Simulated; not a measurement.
Input (CCSD(T)/aug-cc-pVDZ):

Input:
```yaml
crystal:
  periodic: [false, false, false]
  atoms:
    - {symbol: C, position_ang: [-1.15560758, -0.01939183, -0.01978464]}
    - {symbol: C, position_ang: [0.24087785, -0.01165574, -0.00989118]}
    - {symbol: N, position_ang: [1.44282811, 0.00934582, 0.01142976]}
    - {symbol: H, position_ang: [-1.58379932, -0.76761383, -0.68871887]}
    - {symbol: H, position_ang: [-1.51517606, -0.12623595, 1.03235025]}
    - {symbol: H, position_ang: [-1.51244297, 1.01471445, -0.24558477]}
basis:
  gaussian:
    orbitals: aug-cc-pVDZ
total_charge: 1
magnetization: {spin_polarized: true, initial_magnetization: 1}
correlation: {method: ccsd_t, electrons: outside_noble_gas}
output: {forces: true}
```

Output:

```
Functional definition: HF
integrals: 0.19 GiB planned
959 factors; integrals over basis functions are off by at most 1.2e-3 eV
mean field: 0.28 GiB planned
mean field evaluation 1: about -3576.3133 eV, gradient 2.1e1 eV
mean field evaluation 2: about -3576.3262 eV, gradient 2.1e1 eV
mean field evaluation 4: about -3579.3433 eV, gradient 3.3e0 eV
mean field evaluation 8: about -3579.5109 eV, gradient 3.3e-1 eV
mean field evaluation 16: about -3579.5198 eV, gradient 1.1e-4 eV
mean field evaluation 32: about -3579.5197 eV, gradient 2.4e-2 eV
mean field evaluation 64: about -3579.3979 eV, gradient 3.5e-5 eV
mean field evaluation 96: about -3579.4420 eV, gradient 9.3e-1 eV
mean field evaluation 128: about -3579.3979 eV, gradient 1.2e-5 eV
mean field evaluation 160: about -3579.0718 eV, gradient 4.5e0 eV
mean field evaluation 192: about -3579.3955 eV, gradient 1.2e-1 eV
mean field evaluation 224: about -3574.5360 eV, gradient 2.9e-1 eV
mean field evaluation 256: about -3568.9852 eV, gradient 1.3e-1 eV
mean field evaluation 288: about -3579.5189 eV, gradient 7.3e-2 eV
mean field evaluation 320: about -3578.3443 eV, gradient 8.4e-3 eV
mean field -3579.51977451 eV, -131.5449254275 hartree, gradient 1.6e-6 eV, S^2 0.778631; 14 other end points of the search recorded, 0 dependent functions left out
determinant -3579.51977451 eV, -131.5449254275 hartree, with singles and doubles -3590.85166844 eV, -131.9613648485 hartree
determinant -3579.39789851 eV, -131.5404465670 hartree, with singles and doubles -3590.68966729 eV, -131.9554114162 hartree
determinant -3578.34430685 eV, -131.5017277879 hartree, with singles and doubles -3589.74241102 eV, -131.9206003902 hartree
determinant -3579.51977451 eV, -131.5449254275 hartree, with singles and doubles -3590.83933517 eV, -131.9609116091 hartree
determinant -3579.39789851 eV, -131.5404465670 hartree, with singles and doubles -3590.67477038 eV, -131.9548639647 hartree
3 core orbitals not correlated
reference -3579.51977451 eV, -131.5449254275 hartree; 8, 7 occupied and 85, 86 virtual orbitals, 959 factors
densities: 1.13 GiB planned
second order -10.29286547 eV of doubles, -0.00000000 eV of singles
coupled cluster: 0.72 GiB planned
cycle   1  -11.31956083 eV  change   -1.7e-7 eV  update   2.9e-6
cycle   2  -11.31955779 eV  change    3.0e-6 eV  update   2.0e-6
cycle   3  -11.31955697 eV  change    8.2e-7 eV  update   9.3e-7
cycle   4  -11.31955672 eV  change    2.5e-7 eV  update   2.5e-7
cycle   5  -11.31955668 eV  change    4.1e-8 eV  update   9.4e-8
cycle   6  -11.31955667 eV  change    4.6e-9 eV  update   4.3e-8
coupled cluster: 0.73 GiB planned
perturbative correction -0.44538990 eV, -0.0163677769 hartree
the calculation of the forces begins
Total energy: -3591.28472108 eV, -131.9772792395 hartree
Atom 0 at    -1.155608    -0.019392    -0.019785 Å, force    -1.136753     0.099550     0.086448 eV/Å
Atom 1 at     0.240878    -0.011656    -0.009891 Å, force    -1.676827    -0.024603    -0.025552 eV/Å
Atom 2 at     1.442828     0.009346     0.011430 Å, force     2.897429     0.053554     0.054010 eV/Å
Atom 3 at    -1.583799    -0.767614    -0.688719 Å, force    -0.114226    -0.271688    -0.242809 eV/Å
Atom 4 at    -1.515176    -0.126236     1.032350 Å, force     0.014827    -0.079209     0.232859 eV/Å
Atom 5 at    -1.512443     1.014714    -0.245585 Å, force     0.015550     0.222395    -0.104956 eV/Å
Dipole moment:    -0.594253     0.036780     0.031567 e Å
```
